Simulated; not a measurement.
**C₂H₅Si radical: a reaction over two bond lengths**

How does the energy of C₂H₅Si, spin multiplicity 2 change over two coordinates at once? A grid of runs gives the map.

Program: an electronic-structure code. Level of theory: UKS r2SCAN-D4/def2-SVP. These are calculated values, not measurements.

### Step 1. Reference run: C2H5Si radical, relaxed

Input file input.yaml:

```yaml
crystal:
  periodic: [false, false, false]
  atoms:
    - { symbol: H, position_ang: [0.764035, 0.782387, -0.523026] }
    - { symbol: C, position_ang: [-0.358046, -0.037347, -0.644123] }
    - { symbol: C, position_ang: [-1.055808, -0.180954, -1.705976] }
    - { symbol: Si, position_ang: [0.311367, -0.147429, 1.046764] }
    - { symbol: H, position_ang: [-1.281161, 0.028593, -2.751404] }
    - { symbol: H, position_ang: [0.291564, 1.242094, 1.622106] }
    - { symbol: H, position_ang: [-0.404759, -1.062357, 2.026187] }
    - { symbol: H, position_ang: [1.732808, -0.624886, 0.929471] }
magnetization:
  spin_polarized: true
  initial_magnetization: 1
basis:
  gaussian: { orbitals: def2-SVP }
hamiltonian:
  xc: r2scan
  dispersion: d4
output:
  forces: true
relax:
  f_tol: 0.02
  max_steps: 120
  constraints: [{ distance: [0, 3] }, { distance: [0, 1] }]
  escape_saddle: false
```

On the command line:

```console
$ dft run input.yaml --threads 1 --pin off --max-ram 2560MiB --backend cpu --events-out ev --progress --plain --runs-dir out
```

Log, shortened:

```text
Warning: RAYON_NUM_THREADS=1 ignored (pool sized by the plan → 1); use --threads N
[...]
Functional definition: r2SCAN
[...]
802 factors; their error is unknown
[...]
mean field -10022.42894069 eV, -368.3174701240 hartree, gradient 1.4e-5 eV, S^2 0.776906; 0 other end points of the search recorded, 0 dependent functions left out
[...]
reference -10022.42895099 eV, -368.3174705025 hartree; 16, 15 occupied and 55, 56 virtual orbitals, 802 factors
relax step   1: F+E_penalty+E_count = -10022.45896747 eV  Δ(F+E_penalty+E_count) = +0.000e0 eV  max|allowed force component| = 2.364e-1 eV/Å  Δτ_max = 0.0000 Å  (36 SCF iters, accepted)
[...]
relax step   5: F+E_penalty+E_count = -10022.46632957 eV  Δ(F+E_penalty+E_count) = +1.035e-5 eV  max|allowed force component| = 5.924e-2 eV/Å  Δτ_max = 0.0066 Å  (40 SCF iters, rejected (line search))
[...]
relax step   6: F+E_penalty+E_count = -10022.46641677 eV  Δ(F+E_penalty+E_count) = -7.684e-5 eV  max|allowed force component| = 3.000e-3 eV/Å  Δτ_max = 0.0032 Å  (32 SCF iters, accepted)
  distance H 0 - Si 3 held at 1.879816 Å   reaction = -1.6140e0 eV/Å
  distance H 0 - C 1 held at 1.394881 Å   reaction = +2.3867e0 eV/Å
802 factors; their error is unknown
[...]
mean field -10022.43634350 eV, -368.3177421723 hartree, gradient 2.2e-5 eV, S^2 0.776626; 1 other end points of the search recorded, 0 dependent functions left out
[...]
reference -10022.43635376 eV, -368.3177425494 hartree; 16, 15 occupied and 55, 56 virtual orbitals, 802 factors
Total energy: -10022.46642703 eV, -368.3188477216 hartree
Atom 0 at     0.754579     0.779820    -0.530344 Å, force    -1.534681    -0.619227    -1.532140 eV/Å
Atom 1 at    -0.364603    -0.046111    -0.635064 Å, force     1.911983     1.412981     0.177046 eV/Å
Atom 2 at    -1.055969    -0.186227    -1.697134 Å, force     0.002685    -0.001021     0.001591 eV/Å
Atom 3 at     0.309756    -0.147426     1.043205 Å, force    -0.382694    -0.795560     1.350915 eV/Å
Atom 4 at    -1.258677     0.041699    -2.736843 Å, force     0.000699     0.002055    -0.000101 eV/Å
Atom 5 at     0.289062     1.232889     1.611074 Å, force     0.000812    -0.000706     0.001321 eV/Å
Atom 6 at    -0.393975    -1.051981     2.020804 Å, force     0.001318     0.000599     0.000532 eV/Å
Atom 7 at     1.719828    -0.622562     0.924300 Å, force    -0.000121     0.000878     0.000836 eV/Å
Dipole moment:     0.029425     0.098614    -0.205242 e Å
```

It took 24 s on 1 thread of AMD EPYC 7R13 (Zen 3), shared host; peak memory 0.2 GiB.

The steps of the relaxation:

| step | energy from step 1 (eV) | largest force component (eV/Å) |
| --- | --- | --- |
| 1 | 0.0000 | 0.2364 |
| 2 | -0.0067 | 0.0720 |
| 3 | -0.0072 | 0.0313 |
| 4 | -0.0074 | 0.0592 |
| 5 | -0.0074 | 0.0592 |
| 6 | -0.0074 | 0.0030 |

Close pairs (by a distance rule), those that changed most:

```csv
bond,before (Å),after (Å),change (Å)
Si4–H7,1.520,1.506,-0.013
Si4–H8,1.504,1.493,-0.011
Si4–H6,1.504,1.493,-0.011
C2–Si4,1.822,1.812,-0.010
C3–H5,1.090,1.084,-0.006
C2–C3,1.279,1.275,-0.004
```

### Step 2. Setting up the map

First coordinate, distance H1–Si4 (bond that forms): 9 values from 1.278 to 3.078 Å. Second coordinate, distance H1–C2 (bond that breaks): 9 values from 0.963 to 2.763 Å.

Relaxed at each point: all other coordinates. Energies count from a guessed transition structure relaxed with its forming and breaking bonds held. Points are written as (first, second).

Below, 3 of the grid's runs; all are launched alike.

### Step 3. Point (1.412 Å, 1.281 Å)

Input file input.yaml:

```yaml
crystal:
  periodic: [false, false, false]
  atoms:
    - { symbol: H, position_ang: [0.570275, 0.534898, -0.256382] }
    - { symbol: C, position_ang: [-0.462937, -0.124043, -0.629516] }
    - { symbol: C, position_ang: [-1.070315, -0.1766, -1.753185] }
    - { symbol: Si, position_ang: [0.330677, -0.107051, 0.978218] }
    - { symbol: H, position_ang: [-1.119879, 0.165906, -2.781642] }
    - { symbol: H, position_ang: [0.28218, 1.280365, 1.536186] }
    - { symbol: H, position_ang: [-0.265347, -0.97026, 2.067527] }
    - { symbol: H, position_ang: [1.735344, -0.603115, 0.838795] }
magnetization:
  spin_polarized: true
  initial_magnetization: 1
basis:
  gaussian: { orbitals: def2-SVP }
hamiltonian:
  xc: r2scan
  dispersion: d4
output:
  forces: true
relax:
  f_tol: 0.02
  max_steps: 50
  escape_saddle: false
  constraints: [{ distance: [0, 3] }, { distance: [0, 1] }]
```

On the command line:

```console
$ dft run input.yaml --threads 1 --pin off --max-ram 2560MiB --backend cpu --events-out ev --progress --plain --runs-dir out
```

Log:

```text
Warning: RAYON_NUM_THREADS=1 ignored (pool sized by the plan → 1); use --threads N
The last accepted step is kept in <dir> (removed where the run ends without a failure and the disk answers)
Engine: dft, x86_64-unknown-linux-gnu
[... 1 set-up line as earlier in the session ...]
  parameter k0 = 0.174
  parameter k1 = 0.065
  parameter a1 = 4.9479
  exchange = r2scan_x(k0 = k0, k1 = k1, a1 = a1)
  correlation = r2scan_c
802 factors; their error is unknown
mean field evaluation 1: about -10017.1420 eV, gradient 2.6e1 eV
mean field evaluation 2: about -10011.6384 eV, gradient 3.9e1 eV
mean field evaluation 4: about -10020.8803 eV, gradient 7.7e0 eV
mean field evaluation 8: about -10021.2112 eV, gradient 1.4e-1 eV
mean field evaluation 16: about -10021.1667 eV, gradient 2.6e-3 eV
mean field -10021.16674593 eV, -368.2710853221 hartree, gradient 6.5e-5 eV, S^2 0.769855; 0 other end points of the search recorded, 0 dependent functions left out
the calculation of the forces begins
reference -10021.16675596 eV, -368.2710856907 hartree; 16, 15 occupied and 55, 56 virtual orbitals, 802 factors
relax step   1: F+E_penalty+E_count = -10021.19635272 eV  Δ(F+E_penalty+E_count) = +0.000e0 eV  max|allowed force component| = 6.158e-1 eV/Å  Δτ_max = 0.0000 Å  (35 SCF iters, accepted)
  distance H 0 - Si 3 held at 1.412000 Å   reaction = -5.9925e0 eV/Å
  distance H 0 - C 1 held at 1.280999 Å   reaction = +4.2370e-1 eV/Å
these checks for a lower state are left out or cut short: starts, cluster_reference, orbital_swaps, neighbouring_geometries, increment
802 factors; their error is unknown
mean field -10021.18391314 eV, -368.2717162055 hartree, gradient 1.8e-5 eV, S^2 0.769379; 0 other end points of the search recorded, 0 dependent functions left out
the calculation of the forces begins
reference -10021.18392317 eV, -368.2717165742 hartree; 16, 15 occupied and 55, 56 virtual orbitals, 802 factors
relax step   2: F+E_penalty+E_count = -10021.21356317 eV  Δ(F+E_penalty+E_count) = -1.721e-2 eV  max|allowed force component| = 3.476e-1 eV/Å  Δτ_max = 0.0220 Å  (39 SCF iters, accepted)
  distance H 0 - Si 3 held at 1.412000 Å   reaction = -5.9614e0 eV/Å
  distance H 0 - C 1 held at 1.280999 Å   reaction = +5.3682e-1 eV/Å
these checks for a lower state are left out or cut short: starts, cluster_reference, orbital_swaps, neighbouring_geometries, increment
802 factors; their error is unknown
mean field evaluation 32: about -10021.2050 eV, gradient 1.5e-4 eV
mean field -10021.20501112 eV, -368.2724915420 hartree, gradient 2.7e-5 eV, S^2 0.768858; 0 other end points of the search recorded, 0 dependent functions left out
the calculation of the forces begins
reference -10021.20502115 eV, -368.2724919107 hartree; 16, 15 occupied and 55, 56 virtual orbitals, 802 factors
relax step   3: F+E_penalty+E_count = -10021.23468309 eV  Δ(F+E_penalty+E_count) = -2.112e-2 eV  max|allowed force component| = 1.834e-1 eV/Å  Δτ_max = 0.0477 Å  (37 SCF iters, accepted)
  distance H 0 - Si 3 held at 1.412000 Å   reaction = -5.8836e0 eV/Å
  distance H 0 - C 1 held at 1.280999 Å   reaction = +5.3831e-1 eV/Å
these checks for a lower state are left out or cut short: starts, cluster_reference, orbital_swaps, neighbouring_geometries, increment
802 factors; their error is unknown
mean field -10021.21098659 eV, -368.2727111364 hartree, gradient 2.2e-5 eV, S^2 0.768651; 0 other end points of the search recorded, 0 dependent functions left out
the calculation of the forces begins
reference -10021.21099662 eV, -368.2727115048 hartree; 16, 15 occupied and 55, 56 virtual orbitals, 802 factors
relax step   4: F+E_penalty+E_count = -10021.24064727 eV  Δ(F+E_penalty+E_count) = -5.964e-3 eV  max|allowed force component| = 1.665e-1 eV/Å  Δτ_max = 0.0292 Å  (38 SCF iters, accepted)
  distance H 0 - Si 3 held at 1.412000 Å   reaction = -5.7492e0 eV/Å
  distance H 0 - C 1 held at 1.280999 Å   reaction = +4.5584e-1 eV/Å
these checks for a lower state are left out or cut short: starts, cluster_reference, orbital_swaps, neighbouring_geometries, increment
802 factors; their error is unknown
mean field -10021.21187907 eV, -368.2727439343 hartree, gradient 2.0e-5 eV, S^2 0.768503; 0 other end points of the search recorded, 0 dependent functions left out
the calculation of the forces begins
reference -10021.21188909 eV, -368.2727443027 hartree; 16, 15 occupied and 55, 56 virtual orbitals, 802 factors
relax step   5: F+E_penalty+E_count = -10021.24151680 eV  Δ(F+E_penalty+E_count) = -8.695e-4 eV  max|allowed force component| = 3.354e-2 eV/Å  Δτ_max = 0.0078 Å  (40 SCF iters, accepted)
  distance H 0 - Si 3 held at 1.412000 Å   reaction = -5.6931e0 eV/Å
  distance H 0 - C 1 held at 1.280999 Å   reaction = +4.5552e-1 eV/Å
these checks for a lower state are left out or cut short: starts, cluster_reference, orbital_swaps, neighbouring_geometries, increment
802 factors; their error is unknown
mean field -10021.21219274 eV, -368.2727554618 hartree, gradient 1.9e-5 eV, S^2 0.768498; 0 other end points of the search recorded, 0 dependent functions left out
the calculation of the forces begins
reference -10021.21220277 eV, -368.2727558304 hartree; 16, 15 occupied and 55, 56 virtual orbitals, 802 factors
relax step   6: F+E_penalty+E_count = -10021.24182467 eV  Δ(F+E_penalty+E_count) = -3.079e-4 eV  max|allowed force component| = 2.352e-2 eV/Å  Δτ_max = 0.0118 Å  (39 SCF iters, accepted)
  distance H 0 - Si 3 held at 1.412000 Å   reaction = -5.6802e0 eV/Å
  distance H 0 - C 1 held at 1.280999 Å   reaction = +4.3107e-1 eV/Å
these checks for a lower state are left out or cut short: starts, cluster_reference, orbital_swaps, neighbouring_geometries, increment
802 factors; their error is unknown
mean field -10021.21228650 eV, -368.2727589073 hartree, gradient 2.7e-5 eV, S^2 0.768457; 0 other end points of the search recorded, 0 dependent functions left out
the calculation of the forces begins
reference -10021.21229654 eV, -368.2727592760 hartree; 16, 15 occupied and 55, 56 virtual orbitals, 802 factors
relax step   7: F+E_penalty+E_count = -10021.24191634 eV  Δ(F+E_penalty+E_count) = -9.167e-5 eV  max|allowed force component| = 4.114e-3 eV/Å  Δτ_max = 0.0097 Å  (34 SCF iters, accepted)
  distance H 0 - Si 3 held at 1.412000 Å   reaction = -5.6806e0 eV/Å
  distance H 0 - C 1 held at 1.280999 Å   reaction = +4.1494e-1 eV/Å
802 factors; their error is unknown
mean field evaluation 64: about -10021.2123 eV, gradient 2.6e-5 eV
mean field -10021.21228650 eV, -368.2727589073 hartree, gradient 2.6e-5 eV, S^2 0.768457; 1 other end points of the search recorded, 0 dependent functions left out
the calculation of the forces begins
reference -10021.21229654 eV, -368.2727592760 hartree; 16, 15 occupied and 55, 56 virtual orbitals, 802 factors
Total energy: -10021.24192637 eV, -368.2738481524 hartree
Atom 0 at     0.516629     0.500020    -0.273585 Å, force     0.412463     2.233725    -5.172450 eV/Å
Atom 1 at    -0.519983    -0.181718    -0.592377 Å, force     0.336044     0.221106     0.102556 eV/Å
Atom 2 at    -1.019166    -0.135152    -1.758601 Å, force     0.001674     0.001595    -0.001006 eV/Å
Atom 3 at     0.330706    -0.109995     0.986199 Å, force    -0.752103    -2.456022     5.065598 eV/Å
Atom 4 at    -1.085430     0.194479    -2.787330 Å, force    -0.000655    -0.001164     0.002145 eV/Å
Atom 5 at     0.276414     1.294571     1.511125 Å, force     0.000936     0.000774     0.000558 eV/Å
Atom 6 at    -0.237082    -0.962322     2.104937 Å, force     0.000462    -0.000490     0.002248 eV/Å
Atom 7 at     1.737910    -0.599783     0.809632 Å, force     0.001178     0.000476     0.000352 eV/Å
Dipole moment:     0.095659     0.171562    -0.264145 e Å
```

It took 29 s on 1 thread of AMD EPYC 7R13 (Zen 3), shared host; peak memory 0.19 GiB.

Step by step:

| step | energy from step 1 (eV) | largest force component (eV/Å) |
| --- | --- | --- |
| 1 | 0.0000 | 0.6158 |
| 2 | -0.0172 | 0.3476 |
| 3 | -0.0383 | 0.1834 |
| 4 | -0.0443 | 0.1665 |
| 5 | -0.0452 | 0.0335 |
| 6 | -0.0455 | 0.0235 |
| 7 | -0.0456 | 0.0041 |

Close pairs (by a distance rule), those that changed most:

```csv
bond,before (Å),after (Å),change (Å)
C2–C3,1.278,1.269,-0.009
Si4–H7,1.512,1.517,+0.004
Si4–H6,1.496,1.500,+0.004
Si4–H8,1.496,1.500,+0.004
C3–H5,1.085,1.082,-0.003
C2–Si4,1.793,1.795,+0.002
H1–C2,1.281,1.281,+0.000
H1–Si4,1.412,1.412,+0.000
```

Energy on the map's scale: 118 kJ/mol.

(Continued in part 2 of 2.)
